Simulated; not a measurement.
System: C5H12Si, charge 0, multiplicity 1. SMILES: C(=C(\[SiH3])CC)/C
Geometry from a B3LYP-D3(BJ)/def2-TZVP optimisation:
```xyz
18

C     -2.5250     0.2124    -0.1326
C     -1.1707     0.7923     0.1369
C      0.0192     0.2472    -0.1452
Si     1.5758     1.1709     0.3044
C      0.1797    -1.1117    -0.7947
C      0.2477    -2.2443     0.2365
H     -2.4835    -0.7460    -0.6467
H     -3.1251     0.8998    -0.7359
H     -3.0690     0.0673     0.8056
H     -1.1891     1.7645     0.6238
H      2.4485     0.3515     1.1843
H      2.3679     1.4794    -0.9140
H      1.2378     2.4349     1.0009
H      1.0934    -1.1252    -1.3966
H     -0.6391    -1.3032    -1.4920
H     -0.6770    -2.2962     0.8136
H      1.0670    -2.0850     0.9398
H      0.4024    -3.2094    -0.2499
```


Quantity: enthalpy of formation at 298 K (from the atomisation energy, B3LYP-D3(BJ)/def2-TZVP harmonic zero-point and thermal terms from the program, and the atoms' enthalpies of formation in the G2/97 table, which holds older values for B and Si; no spin-orbit terms, and no core term in the frozen-core levels), in kJ/mol. Cores are frozen in the correlated levels unless marked. Open shells are spin-unrestricted. Spin-orbit coupling is left out. No relativistic terms. The coupled-cluster limit lacks core correlation, which all-electron functionals hold. CBS marks a two-point X^-3 extrapolation of the correlation energy; Hartree-Fock from the larger set. The bracket is a focal-point correction in the basis named.

| level | program | enthalpy of formation at 298 K (kJ/mol) | minus last row |
|---|---|---|---|
| HF/STO-3G | unnamed code | 283.1 | 265.0 |
| HF/cc-pV(T+d)Z | unnamed code | 1680.6 | 1662.5 |
| SVWN5/def2-TZVPD | unnamed code | -859.0 | -877.1 |
| r2SCAN-D4/def2-TZVPD | unnamed code + dftd4 | 9.1 | -9.0 |
| PBE0/STO-3G | unnamed code | -1556.5 | -1574.6 |
| PBE0/def2-SVP | unnamed code | -31.5 | -49.6 |
| PBE0/def2-TZVP | unnamed code | 21.7 | 3.6 |
| CAM-B3LYP/def2-TZVPD | unnamed code | 22.9 | 4.8 |
| LC-wPBE-D3(BJ)/def2-TZVPD | unnamed code + dftd3 | 6.5 | -11.6 |
| LC-wPBE/def2-TZVPD | unnamed code | 46.3 | 28.2 |
| wB97X/def2-TZVPD | unnamed code | 19.6 | 1.5 |
| B2PLYP-D4/def2-TZVPD | unnamed code + dftd4 | 80.0 | 61.9 |
| MP2/cc-pV(D+d)Z | unnamed code | 433.4 | 415.3 |
| MP2/CBS(cc-pV(T+d)Z,cc-pV(Q+d)Z) | unnamed code | -37.2 | -55.3 |
| RI-MP2/aug-cc-pV(Q+d)Z | unnamed code | 13.0 | -5.1 |
| RI-MP2/CBS(aug-cc-pV(T+d)Z,aug-cc-pV(Q+d)Z) | unnamed code | -36.1 | -54.2 |
| SCS-MP2/aug-cc-pV(T+d)Z | unnamed code | 89.4 | 71.3 |
| SCS-MP2/cc-pV(Q+d)Z | unnamed code | 15.9 | -2.2 |
| CCSD(T)/6-31G | unnamed code | 955.5 | 937.4 |
| RI-MP2/CBS(cc-pV(T+d)Z,cc-pV(Q+d)Z)+[CCSD(T)-MP2]/cc-pV(Q+d)Z | unnamed code | 15.9 | -2.2 |
| CCSD(T)/CBS(cc-pV(T+d)Z,cc-pV(Q+d)Z) | unnamed code | 18.1 | 0.0 |
